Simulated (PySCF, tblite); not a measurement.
# CH8NO+, a complex of two parts as drawn: NMR shifts, interaction energy, spin-spin couplings and core binding energies, part 3 of 3

tblite 0.8.0 and PySCF 2.14.0. Atoms count from 0, parts from 1.

### Step 7. Indirect couplings: B3LYP/pcJ-1

The job: settings as JSON, then the geometry in Å.

```
{"job": {"kind": "j", "xc": "B3LYP", "basis": "pcJ-1"}, "charge": 1, "multiplicity": 1, "parts": [{"atoms": "0-6", "charge": 1, "multiplicity": 1}, {"atoms": "7-10", "charge": 0, "multiplicity": 1}]}
C     -0.776571     0.398364     0.332952
O      0.339518    -0.173539    -0.357502
H     -0.553961     1.430737     0.629661
H     -1.620886     0.408487    -0.365553
H     -1.036862    -0.200832     1.215620
H      0.223337    -1.101711    -1.546767
H      1.152611    -0.052750     0.142495
N      0.119452    -1.746473    -2.418642
H      1.026219    -2.148711    -2.668760
H     -0.532178    -2.508979    -2.219754
H     -0.231161    -1.210069    -3.216216
```

Method: B3LYP/pcJ-1 indirect spin-spin coupling, non-relativistic, gas phase.

Log:

```text
coarse grid: 8200 points
cycle   1  E = -172.5972914412  dE =  2.541e-01  |g| = 5.667e-01  |ddm| = 2.040e+00
cycle   2  E = -172.5375301180  dE =  5.976e-02  |g| = 8.255e-01  |ddm| = 7.854e-01
cycle   3  E = -172.6505547860  dE = -1.130e-01  |g| = 6.213e-02  |ddm| = 5.025e-01
cycle   4  E = -172.6511137206  dE = -5.589e-04  |g| = 2.808e-02  |ddm| = 4.270e-02
cycle   5  E = -172.6512697109  dE = -1.560e-04  |g| = 4.864e-03  |ddm| = 1.544e-02
cycle   6  E = -172.6512739420  dE = -4.231e-06  |g| = 9.609e-04  |ddm| = 2.550e-03
final grid: 76384 points
cycle   7  E = -172.6774926293  dE = -8.343e-05  |g| = 6.854e-03  |ddm| = 1.141e-02
cycle   8  E = -172.6774871351  dE =  5.494e-06  |g| = 8.735e-03  |ddm| = 7.273e-03
cycle   9  E = -172.6775017070  dE = -1.457e-05  |g| = 5.826e-04  |ddm| = 4.006e-03
cycle  10  E = -172.6775017227  dE = -1.574e-08  |g| = 5.256e-04  |ddm| = 6.407e-04
cycle  11  E = -172.6775017687  dE = -4.591e-08  |g| = 4.575e-05  |ddm| = 2.905e-04
cycle  12  E = -172.6775017690  dE = -3.371e-10  |g| = 1.791e-05  |ddm| = 3.012e-05
converged SCF energy = -172.6775017690

Indirect spin-spin couplings (Hz)
  i      j    bonds     total        FC       PSO       DSO        SD
  0 C    1 O    1     12.052    16.830    -2.574    -0.075    -2.129
  0 C    2 H    1    156.550   155.614     0.117     0.581     0.237
  0 C    3 H    1    151.189   150.211     0.181     0.608     0.189
  0 C    4 H    1    156.458   155.505     0.137     0.587     0.229
  0 C    6 H    2     -1.248    -1.604     1.079    -0.756     0.033
  1 O    2 H    2     -2.173    -1.812    -0.766     0.223     0.182
  1 O    3 H    2    -11.123   -10.437    -0.953     0.153     0.114
  1 O    4 H    2     -3.180    -2.936    -0.662     0.220     0.198
  1 O    5 H   99      7.151     6.419     1.554    -0.651    -0.171
  1 O    6 H    1    -97.221   -86.408   -10.351    -0.296    -0.166
  1 O    7 N   99     17.662    17.742    -0.226     0.008     0.139
  1 O    8 H   99      1.630     1.592    -0.010     0.077    -0.029
  1 O    9 H   99      1.383     1.379    -0.013     0.080    -0.063
  1 O   10 H   99      1.614     1.583     0.002     0.070    -0.041
  2 H    3 H    2    -14.640   -14.569     2.713    -2.784         -
  2 H    4 H    2     -9.491    -9.447     2.909    -2.952         -
  2 H    5 H   99      1.143     1.193     1.457    -1.507         -
  2 H    6 H    3      2.901     3.118     0.750    -0.967         -
  2 H    7 N   99     -0.415    -0.418    -0.097     0.109    -0.009
  2 H    8 H   99     -0.171    -0.059     1.160    -1.272         -
  3 H    5 H   99      0.585     0.605    -0.911     0.891         -
  5 H    6 H   99      0.775     0.972     2.102    -2.299         -
  5 H    7 N    1    -69.945   -69.037    -0.601    -0.243    -0.063
  5 H    8 H    2    -11.125   -11.046     3.839    -3.917         -
  5 H    9 H    2    -10.972   -10.884     3.830    -3.917         -
  5 H   10 H    2    -11.025   -10.935     3.821    -3.911         -
  6 H    7 N   99     -1.185    -1.200    -0.094     0.149    -0.038
  6 H    9 H   99     -0.355    -0.174     1.742    -1.923         -
  6 H   10 H   99     -0.369    -0.190     1.819    -1.998         -
  7 N    8 H    1    -76.627   -74.531    -1.990    -0.110     0.005
  7 N    9 H    1    -76.729   -74.634    -1.986    -0.112     0.003
  7 N   10 H    1    -76.882   -74.799    -1.975    -0.112     0.004
  8 H    9 H    2    -13.802   -13.711     5.101    -5.192         -
  8 H   10 H    2    -13.817   -13.724     5.094    -5.187         -
  9 H   10 H    2    -13.379   -13.290     5.127    -5.216         -

== part 1 alone, relaxed ==
coarse grid: 5272 points
cycle   1  E = -115.9876963515  dE =  3.512e-01  |g| = 3.424e-01  |ddm| = 1.637e+00
cycle   2  E = -115.9884629266  dE = -7.666e-04  |g| = 3.572e-01  |ddm| = 3.273e-01
cycle   3  E = -116.0066757576  dE = -1.821e-02  |g| = 7.609e-02  |ddm| = 1.612e-01
cycle   4  E = -116.0076776237  dE = -1.002e-03  |g| = 6.420e-03  |ddm| = 3.766e-02
cycle   5  E = -116.0076844300  dE = -6.806e-06  |g| = 2.066e-03  |ddm| = 4.521e-03
final grid: 49280 points
cycle   6  E = -116.0313819356  dE = -6.802e-05  |g| = 2.876e-03  |ddm| = 8.239e-03
cycle   7  E = -116.0313817629  dE =  1.727e-07  |g| = 2.596e-03  |ddm| = 2.605e-03
cycle   8  E = -116.0313831427  dE = -1.380e-06  |g| = 6.068e-04  |ddm| = 1.522e-03
cycle   9  E = -116.0313831924  dE = -4.970e-08  |g| = 2.551e-04  |ddm| = 2.937e-04
cycle  10  E = -116.0313832035  dE = -1.109e-08  |g| = 2.350e-05  |ddm| = 1.222e-04
cycle  11  E = -116.0313832035  dE = -9.160e-11  |g| = 2.271e-06  |ddm| = 1.179e-05
converged SCF energy = -116.0313832035

Indirect spin-spin couplings (Hz)
  i      j    bonds     total        FC       PSO       DSO        SD
  0 C    1 O    1     14.239    19.969    -3.297    -0.070    -2.363
  0 C    2 H    1    172.372   171.975    -0.441     0.449     0.389
  0 C    3 H    1    172.480   172.084    -0.441     0.448     0.390
  0 C    4 H    1    171.605   171.133    -0.357     0.448     0.382
  0 C    5 H    2     -0.126    -0.520     1.224    -0.832     0.001
  0 C    6 H    2     -0.133    -0.526     1.223    -0.831     0.000
  1 O    2 H    2     -7.077    -6.733    -0.651     0.154     0.153
  1 O    3 H    2     -7.116    -6.776    -0.647     0.154     0.154
  1 O    4 H    2     -0.019    -0.042    -0.410     0.218     0.215
  1 O    5 H    1   -119.649  -113.051    -6.603    -0.200     0.205
  1 O    6 H    1   -119.621  -113.022    -6.604    -0.200     0.205
  2 H    3 H    2    -14.390   -14.568     3.061    -3.209     0.326
  2 H    4 H    2     -9.487    -9.667     3.228    -3.348     0.300
  2 H    5 H    3     13.158    13.246     4.499    -4.619     0.032
  2 H    6 H    3      1.267     1.433     1.018    -1.258     0.074
  3 H    5 H    3      1.208     1.379     1.034    -1.275     0.071
  4 H    5 H    3     -0.702    -0.339     1.459    -1.825     0.003
  5 H    6 H    2     -3.093    -3.520     7.463    -7.472     0.435

== part 2 alone, relaxed ==
coarse grid: 2928 points
cycle   1  E = -56.5233101981  dE = -8.514e-02  |g| = 4.106e-01  |ddm| = 1.172e+00
cycle   2  E = -56.4944699144  dE =  2.884e-02  |g| = 5.613e-01  |ddm| = 5.523e-01
cycle   3  E = -56.5591319572  dE = -6.466e-02  |g| = 1.979e-02  |ddm| = 3.135e-01
cycle   4  E = -56.5591968527  dE = -6.490e-05  |g| = 3.578e-03  |ddm| = 1.460e-02
cycle   5  E = -56.5591989973  dE = -2.145e-06  |g| = 1.773e-04  |ddm| = 1.954e-03
final grid: 27112 points
cycle   6  E = -56.5632991951  dE = -1.146e-05  |g| = 4.378e-03  |ddm| = 5.239e-03
cycle   7  E = -56.5632955774  dE =  3.618e-06  |g| = 6.212e-03  |ddm| = 5.440e-03
cycle   8  E = -56.5633030398  dE = -7.462e-06  |g| = 7.517e-05  |ddm| = 3.128e-03
cycle   9  E = -56.5633030408  dE = -9.514e-10  |g| = 9.641e-06  |ddm| = 3.933e-05
converged SCF energy = -56.5633030408

Indirect spin-spin couplings (Hz)
  i      j    bonds     total        FC       PSO       DSO        SD
  0 N    1 H    1    -61.867   -58.408    -3.159    -0.075    -0.225
  0 N    2 H    1    -61.866   -58.408    -3.159    -0.075    -0.225
  0 N    3 H    1    -61.866   -58.407    -3.159    -0.075    -0.225
  1 H    2 H    2     -9.977   -10.926     5.704    -5.228     0.474
  1 H    3 H    2     -9.977   -10.927     5.704    -5.228     0.474
  2 H    3 H    2     -9.978   -10.928     5.704    -5.228     0.474
```

Run time: 8.2 s. Hardware: 1 thread of AMD EPYC 9R45, shared host; peak memory 0.77 GiB.

Beyond four bonds or across contacts, the largest of 1 Hz or more: O1–N7 17.7 Hz, O1–H5 7.2 Hz, O1–H8 1.6 Hz, O1–H10 1.6 Hz.

A choice of the couplings up to four bonds, sorted by the number of bonds; isotopes 13C, 1H, 15N, 17O:

| pair | bonds | J (Hz) | Fermi contact (Hz) | dihedral (°) |
| --- | --- | --- | --- | --- |
| C0–H2 | 1 | 156.6 | 155.6 | – |
| C0–H4 | 1 | 156.5 | 155.5 | – |
| C0–H3 | 1 | 151.2 | 150.2 | – |
| O1–H6 | 1 | -97.2 | -86.4 | – |
| N7–H10 | 1 | -76.9 | -74.8 | – |
| N7–H9 | 1 | -76.7 | -74.6 | – |
| N7–H8 | 1 | -76.6 | -74.5 | – |
| H5–N7 | 1 | -69.9 | -69.0 | – |
| C0–O1 | 1 | 12.1 | 16.8 | – |
| H2–H3 | 2 | -14.6 | -14.6 | – |
| H8–H10 | 2 | -13.8 | -13.7 | – |
| H8–H9 | 2 | -13.8 | -13.7 | – |
| H9–H10 | 2 | -13.4 | -13.3 | – |
| H5–H8 | 2 | -11.1 | -11.0 | – |
| O1–H3 | 2 | -11.1 | -10.4 | – |
| H5–H10 | 2 | -11.0 | -10.9 | – |
| H5–H9 | 2 | -11.0 | -10.9 | – |
| H2–H4 | 2 | -9.5 | -9.4 | – |
| H2–H6 | 3 | 2.9 | 3.1 | 51 |

The spin-dipole term was solved for some atoms only; pairs without it lack that part.

Quadrupole couplings from the field gradients of the same density:

| atom | isotope | eQq/h (MHz) | η |
| --- | --- | --- | --- |
| O1 | 17O | 12.2 | 0.68 |
| N7 | 14N | -1.465 | 0.01 |

### Step 8. Core-electron binding energies: SCAN, X2C

Same as in step 7 but for these lines:

```diff
@@ -1,2 +1,2 @@
-{"job": {"kind": "j", "xc": "B3LYP", "basis": "pcJ-1"}, "charge": 1, "multiplicity": 1, "parts": [{"atoms": "0-6", "charge": 1, "multiplicity": 1}, {"atoms": "7-10", "charge": 0, "multiplicity": 1}]}
+{"job": {"kind": "xps", "holes": 3}, "charge": 1, "multiplicity": 1, "parts": [{"atoms": "0-6", "charge": 1, "multiplicity": 1}, {"atoms": "7-10", "charge": 0, "multiplicity": 1}]}
 C     -0.776571     0.398364     0.332952
```

Method: delta-SCF UKS SCAN, pcX-2 on the ionised atom, pcseg-1 elsewhere, spin-free X2C.

Log:

```text
ground state, core basis on atom 0 (C), 113 functions
  cycle   1  E = -172.60448782  |g| = 4.98e-01
  cycle   2  E = -172.54286660  |g| = 7.60e-01
  cycle   3  E = -172.64939402  |g| = 8.25e-02
  cycle   4  E = -172.65053708  |g| = 3.33e-02
  cycle   5  E = -172.65077637  |g| = 4.67e-03
  cycle   6  E = -172.65078070  |g| = 4.41e-04
  E(ground) = -172.65857877 Eh
hole in C 1s of atom 0
  cycle   1  E = -161.20250366  |g| = 1.49e+00
  cycle   2  E = -160.58714385  |g| = 1.80e+00
  cycle   3  E = -161.67866911  |g| = 4.04e-01
  cycle   4  E = -161.71592522  |g| = 2.45e-01
  cycle   5  E = -161.73746246  |g| = 3.91e-02
  cycle   6  E = -161.73799251  |g| = 1.27e-02
  cycle   7  E = -161.73806303  |g| = 6.90e-03
  cycle   8  E = -161.73809436  |g| = 2.45e-03
  cycle   9  E = -161.73810205  |g| = 1.01e-03
  cycle  10  E = -161.73810381  |g| = 1.30e-04
  E(ion) = -161.74508999 Eh   <S^2> = 0.7724   hole on atom = 1.000   binding energy = 296.971 eV
ground state, core basis on atom 1 (O), 113 functions
  cycle   1  E = -172.67928624  |g| = 9.36e-02
  cycle   2  E = -172.67913338  |g| = 3.92e-02
  cycle   3  E = -172.67903221  |g| = 4.71e-02
  cycle   4  E = -172.67940161  |g| = 3.54e-03
  cycle   5  E = -172.67940467  |g| = 3.23e-04
  E(ground) = -172.68569602 Eh
hole in O 1s of atom 1
  cycle   1  E = -151.87394738  |g| = 2.22e+00
  cycle   2  E = -151.54056237  |g| = 2.13e+00
  cycle   3  E = -152.63858614  |g| = 3.66e-01
  cycle   4  E = -152.67059496  |g| = 7.93e-02
  cycle   5  E = -152.67256595  |g| = 3.89e-02
  cycle   6  E = -152.67319751  |g| = 6.96e-03
  cycle   7  E = -152.67321552  |g| = 2.13e-03
  cycle   8  E = -152.67321813  |g| = 1.04e-03
  cycle   9  E = -152.67321893  |g| = 1.94e-04
  E(ion) = -152.68009927 Eh   <S^2> = 0.7619   hole on atom = 1.000   binding energy = 544.380 eV
ground state, core basis on atom 7 (N), 113 functions
  cycle   1  E = -172.66209227  |g| = 8.32e-02
  cycle   2  E = -172.66150052  |g| = 7.20e-02
  cycle   3  E = -172.66219044  |g| = 3.57e-02
  cycle   4  E = -172.66241915  |g| = 3.47e-03
  cycle   5  E = -172.66242171  |g| = 3.35e-04
  E(ground) = -172.66867228 Eh
hole in N 1s of atom 7
  cycle   1  E = -156.77813884  |g| = 1.84e+00
  cycle   2  E = -154.55742702  |g| = 2.38e+00
  cycle   3  E = -157.11491793  |g| = 8.64e-01
  cycle   4  E = -157.39219284  |g| = 3.24e-01
  cycle   5  E = -157.42648197  |g| = 1.27e-01
  cycle   6  E = -157.43183630  |g| = 4.17e-02
  cycle   7  E = -157.43259126  |g| = 8.52e-03
  cycle   8  E = -157.43263019  |g| = 1.23e-03
  cycle   9  E = -157.43263181  |g| = 5.21e-04
  cycle  10  E = -157.43263179  |g| = 1.60e-04
  E(ion) = -157.43798492 Eh   <S^2> = 0.7635   hole on atom = 1.000   binding energy = 414.448 eV

== part 1 alone, relaxed ==
ground state, core basis on atom 0 (C), 84 functions
  cycle   1  E = -116.01089498  |g| = 2.91e-01
  cycle   2  E = -116.01255895  |g| = 2.85e-01
  cycle   3  E = -116.02533709  |g| = 8.58e-02
  cycle   4  E = -116.02670105  |g| = 1.22e-02
  cycle   5  E = -116.02672996  |g| = 5.55e-03
  cycle   6  E = -116.02673701  |g| = 4.96e-04
  E(ground) = -116.02943377 Eh
hole in C 1s of atom 0
  cycle   1  E = -104.47833471  |g| = 1.48e+00
  cycle   2  E = -103.88698863  |g| = 1.76e+00
  cycle   3  E = -104.92063870  |g| = 4.65e-01
  cycle   4  E = -104.97534439  |g| = 2.61e-01
  cycle   5  E = -104.99951567  |g| = 3.08e-02
  cycle   6  E = -104.99987166  |g| = 5.68e-03
  cycle   7  E = -104.99990150  |g| = 2.61e-03
  cycle   8  E = -104.99990994  |g| = 1.32e-03
  cycle   9  E = -104.99991157  |g| = 1.78e-04
  E(ion) = -105.00213768 Eh   <S^2> = 0.7707   hole on atom = 1.000   binding energy = 300.068 eV
ground state, core basis on atom 1 (O), 84 functions
  cycle   1  E = -116.05587764  |g| = 9.89e-02
  cycle   2  E = -116.05550176  |g| = 6.36e-02
  cycle   3  E = -116.05581320  |g| = 4.66e-02
  cycle   4  E = -116.05615265  |g| = 3.25e-03
  cycle   5  E = -116.05615530  |g| = 4.27e-04
  E(ground) = -116.05744815 Eh
hole in O 1s of atom 1
  cycle   1  E = -95.06933210  |g| = 2.21e+00
  cycle   2  E = -94.80828306  |g| = 2.07e+00
  cycle   3  E = -95.81480698  |g| = 3.32e-01
  cycle   4  E = -95.84090658  |g| = 3.25e-02
  cycle   5  E = -95.84127093  |g| = 1.14e-02
  cycle   6  E = -95.84132386  |g| = 1.98e-03
  cycle   7  E = -95.84132584  |g| = 1.26e-03
  cycle   8  E = -95.84132657  |g| = 2.96e-04
  E(ion) = -95.84310810 Eh   <S^2> = 0.7616   hole on atom = 1.000   binding energy = 550.060 eV

== part 2 alone, relaxed ==
ground state, core basis on atom 0 (N), 60 functions
  cycle   1  E = -56.53555520  |g| = 4.41e-01
  cycle   2  E = -56.47622817  |g| = 6.95e-01
  cycle   3  E = -56.57732586  |g| = 2.60e-02
  cycle   4  E = -56.57740299  |g| = 5.68e-03
  cycle   5  E = -56.57740581  |g| = 1.53e-03
  cycle   6  E = -56.57740642  |g| = 2.85e-05
  E(ground) = -56.57677016 Eh
hole in N 1s of atom 0
  cycle   1  E = -41.01427433  |g| = 1.84e+00
  cycle   2  E = -40.68940595  |g| = 1.86e+00
  cycle   3  E = -41.65376514  |g| = 2.81e-01
  cycle   4  E = -41.67432433  |g| = 1.72e-02
  cycle   5  E = -41.67441674  |g| = 6.99e-03
  cycle   6  E = -41.67443837  |g| = 1.61e-03
  cycle   7  E = -41.67444058  |g| = 5.37e-04
  cycle   8  E = -41.67444108  |g| = 1.10e-04
  E(ion) = -41.67333489 Eh   <S^2> = 0.7639   hole on atom = 1.000   binding energy = 405.543 eV
```

Wall time 11 s (1 thread of AMD EPYC 9R45, shared host); peak memory 0.51 GiB.

Binding energies by hole, beside the orbital energy of the ground state; the difference holds orbital relaxation and, for a density functional, its self-interaction error:

| hole | stands for | ΔSCF (eV) | −ε (eV) | ⟨S²⟩ |
| --- | --- | --- | --- | --- |
| C1s on C0 | C0 | 296.97 | 279.2 | 0.772 |
| O1s on O1 | O1 | 544.38 | 522.2 | 0.762 |
| N1s on N7 | N7 | 414.45 | 394.1 | 0.764 |

### Step 9. Comparing the runs

Energies in kcal/mol, with wall time:

| run | counterpoise | BSSE | electrostatic | Pauli | orbital | dispersion | time |
| --- | --- | --- | --- | --- | --- | --- | --- |
| wB97M-D3(BJ)/def2-TZVPD | -111.6 | 0.41 | -54.42 | 79.72 | -136.2 | -1.12 | 23 s |
| PBE0-D3(BJ)/def2-TZVPD | -114.5 | 0.39 | -56.03 | 78.63 | -136.8 | -0.71 | 12 s |

### Step 10. Summary of results

What follows sums up all 3 parts.

```
                                                   quantity                                                                                  value
                                  binding energy (GFN2-xTB)                           -46.00 kcal/mol (rough: tight binding is poor for bare ions)
                                                point group                                                                                     C1
                       rotational constants (main isotopes)                                                                  32.47, 4.11, 3.81 GHz
                         shieldings of C, H (PBE0/pcSseg-2)  C0 128.1, H5 16.7, H2 27.2, H4 27.4, H10 27.5, H9 27.6, H8 27.6, H3 27.7 ppm and more
 interaction energy, counterpoise (wB97M-D3(BJ)/def2-TZVPD)                                                                        -111.6 kcal/mol
                                        superposition error                                                                          0.41 kcal/mol
                          binding energy (with deformation)                                                                        -47.20 kcal/mol
                largest coupling of the table (B3LYP/pcJ-1)                                                                1J(C,H) C0–H2, 156.6 Hz
                           C1s binding energies, SCAN/pcX-2                                                                           C0 296.97 eV
                           O1s binding energies, SCAN/pcX-2                                                                           O1 544.38 eV
                           N1s binding energies, SCAN/pcX-2                                                                           N7 414.45 eV
range of the interaction energy over the runs of this table                                                              -114.5 to -111.6 kcal/mol
```

What this shows: Bonds broke on relaxing, so the results belong to the rearranged structure. New bonds formed on relaxing, so the results belong to the rearranged structure. At its xTB geometry the search ends with the contact H5···N7 (bond, 1.09 Å); 6 starts can't prove it the lowest minimum. A later relaxation moves these distances. The start of the PBE0/def2-SVPD relaxation was shaken at random by about 0.01 Å, so part of the energy gained, and of the first lengths quoted, undoes that. Over 5 steps the energy fell by 0.086 eV; of the close pairs, C0–O1 changed most, 1.405 to 1.432 Å. No frequency check was run at this level, so the end point may be a saddle. At this geometry H5 has moved to N7 of another part (1.09 Å), so this energy is mostly that of cutting a chemical bond between strained fragments, not an intermolecular interaction. The parts are strongly deformed in the cluster, so the interaction energy holds bonds cut by the partition and is not to be read as the attraction of intact molecules. The interaction energy runs from -114.5 (PBE0-D3(BJ)/def2-TZVPD) to -111.6 kcal/mol (wB97M-D3(BJ)/def2-TZVPD).
